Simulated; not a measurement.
Smallest direct gap on the k points sampled of zinc-blende BAs at several levels of theory

No measured gap is used here.

| level (code) | value (eV) | cell (Å³/atom) |
|---|---|---|
| LDA | 3.25 | 13.63 |
| PBE | 3.28 | 13.63 |
| PBE+SOC | 3.08 | 13.63 |
| PBEsol | 3.24 | 13.63 |
| RPBE | 3.28 | 13.63 |
| PBEsol-D3(BJ) | 3.28 | 13.23 |
| r²SCAN+SOC | 3.24 | 13.63 |
| HSE06 | 4.11 | 13.63 |
| PBE0 | 4.77 | 13.63 |
| r²SCAN0 | 4.82 | 13.63 |
| Hartree–Fock | 9.97 | 13.63 |
| G0W0@PBEsol | 4.15 | 13.63 |

At these levels the smallest gap is indirect and lower: LDA 1.13, PBE 1.18, PBE+SOC 1.12, PBEsol 1.08, RPBE 1.22, PBEsol-D3(BJ) 1.06, r²SCAN+SOC 1.30, HSE06 1.82, PBE0 2.49, r²SCAN0 2.57, Hartree–Fock 7.25, G0W0@PBEsol 1.94 eV. Computed values are for a static lattice. Spin–orbit coupling is included only where a level's name says +SOC; with heavier elements it mostly lowers gaps and can invert bands.  Values are at the measured cell; PBEsol-D3(BJ) at the level's own relaxed cell. Cutoffs and k meshes differ between the levels. The program's density-functional and Hartree–Fock values are scalar-relativistic unless marked +SOC, with PAW data made under PBE.

The program is a code for electronic structure.
